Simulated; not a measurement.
A run for the program: R-BLYP/def2-TZVPP on H2O2 (SMILES OO), a point of a torsion scan.

Input:
```yaml
crystal:
  periodic: [false, false, false]
  atoms:
    - {symbol: O, position_ang: [-0.65704719, 0.37180715, 0.27063691]}
    - {symbol: O, position_ang: [0.65013419, 0.37836776, -0.28471301]}
    - {symbol: H, position_ang: [-1.12369452, -0.37773999, -0.11912337]}
    - {symbol: H, position_ang: [0.61047190, -0.13415726, -1.10155963]}
basis:
  gaussian:
    orbitals: def2-TZVPP
hamiltonian:
  xc: {name: BLYP}
scf: {lower_state_search: off}
```

What total energy does the run end on?

-151.5912 hartree.
